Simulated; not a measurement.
**SiP+ (singlet): wave-function methods side by side at distance Si1–P2 = 3.127 Å, 6-31G**

An exercise on one series of results from a longer session: the logs are not shown, and one member is left open.

The runs use an electronic-structure code, Gaussian basis; 6-31G, core rule «outside noble gas», up to 10 orbitals frozen.

To be run: UHF; CCSD(T) on RHF; CCSD(T) on UHF; BCCD(T) on RHF; CISD; CCSDT(Q) on RHF; CCSDT(Q) on UHF; CISDTQ; CCSDTQ on RHF; CCSDTQ on UHF; CASSCF and MRCISD+Q, 2 electrons in 2 orbitals; CASSCF and NEVPT2, 2 electrons in 2 orbitals; CASSCF and MRCISD+Q, 8 electrons in 8 orbitals; CASSCF and NEVPT4(SD), 8 electrons in 8 orbitals; CASSCF and NEVPT2, 8 electrons in 8 orbitals; Full CI.

25 further runs of the same task are left out: 1 for a known fault of the program, 19 that didn't finish, 5 set aside as unsound or not needed.

### The system

The geometry derives from a PBE0/def2-TZVP stationary point (not a proven minimum). One bond is set to the value named and the two fragments are kept rigid.

2 atoms, charge 1, spin multiplicity 1.

Atoms are counted from 1 here; the program's logs count them from 0.

No contacts short enough for the rule that draws bonds.

The first run:

in.yaml

```yaml
crystal:
  periodic: [false, false, false]
  atoms:
    - {symbol: Si, position_ang: [0.000000, 0.000000, 0.000000]}
    - {symbol: P, position_ang: [0.000000, 0.000000, 3.127000]}
basis:
  gaussian: {orbitals: 6-31G}
total_charge: 1
magnetization: {spin_polarized: true, initial_magnetization: 0}
hamiltonian: {xc: hf}
output: {orbitals: {seedname: orbitals}}
```

The run is started by

```bash
dft run in.yaml --threads 1 --pin off --events-out ev --progress --plain --max-ram 2393MiB
```

Steps of the session up to this table: UHF; CCSD(T) on RHF; CCSD(T) on UHF; BCCD(T) on RHF; CISD; CCSDT(Q) on RHF; CCSDT(Q) on UHF; CISDTQ; CCSDTQ on RHF; CCSDTQ on UHF; CASSCF and MRCISD+Q, 2 electrons in 2 orbitals; CASSCF and NEVPT2, 2 electrons in 2 orbitals; CASSCF and MRCISD+Q, 8 electrons in 8 orbitals; CASSCF and NEVPT4(SD), 8 electrons in 8 orbitals; CASSCF and NEVPT2, 8 electrons in 8 orbitals; Full CI.

One of the session's tables, all rows but one given; the rest of the session is left out.

```
            method  from FCI (kJ/mol)
               RHF             +362.3
              RMP2             +169.9
              CISD              +82.3
             RCCSD              +44.6
          RCCSD(T)              +17.3
           BCCD(T)              +14.9
            RCCSDT               +8.1
            CISDTQ               +8.8
         RCCSDT(Q)              -22.9
           RCCSDTQ               +1.0
    CASSCF valence                  ?
    NEVPT2 valence              +21.5
NEVPT4(SD) valence               +2.1
    MRCISD valence               +1.6
  MRCISD+Q valence               -0.4
               FCI                  0
```

Estimate the missing values for CASSCF valence.

**Answer.** from FCI (kJ/mol): +77.5. In the column «from FCI (kJ/mol)» it lies between RCCSD (+44.6) and CISD (+82.3).

Among the levels timed on like hardware and quicker than the yardstick, those that no quicker one beats, quickest first: CISD (0.27 s, +82.3 kJ/mol); RCCSD(T) (1.2 s, +17.3 kJ/mol); CISDTQ (1.2 s, +8.8 kJ/mol); NEVPT4(SD) valence (2.8 s, +2.1 kJ/mol); MRCISD+Q valence (3 s, -0.4 kJ/mol).

Not comparable, so not listed: CASSCF and MRCISD+Q, 2 electrons in 2 orbitals (they don't share determinant, frozen orbitals or solution with the rows shown, or repeat one).

To keep in mind: The yardstick is full CI for this spin, exact in this basis with these frozen cores. Left out of the table: CASSCF pair, NEVPT2 pair (the active space lost an orbital or holds another state than full CI finds). Left out of the table: UHF, UMP2, UCCSD, UCCSD(T), UCCSDT, UCCSDT(Q), UCCSDTQ (another determinant or state than the rows shown). The program flags RCCSD(T), RCCSDT(Q), RCCSDTQ as in doubt, so those rows may rest on another solution; read them beside their warnings. RCCSDT(Q), MRCISD+Q valence fall below full CI, which methods that aren't variational can do. With 2.3 effectively unpaired electrons against 0 the state is strongly multireference. Of the multireference levels listed MRCISD+Q valence comes nearest in total energy (-0.4 kJ/mol), which doesn't show that its space is the better one. Warnings in the runs' records: large difference, other roots, passed over end.

Time and hardware: 16 timed runs behind this (inputs of 2 atoms) took 0.27 to 32 s of wall time each (median 2.1 s), on one thread of AMD EPYC 9R45. For example: BCCD(T)/6-31G, 1.2 s; CCSD(T)/6-31G (2 runs), 1.2 to 7 s each; CCSDT(Q)/6-31G (2 runs), 1.9 to 10 s each; CCSDTQ/6-31G (2 runs), 8 to 32 s each. The times give a sense of scale, and aren't a controlled comparison. The hosts were shared, so the times are rough. The program was a development build.
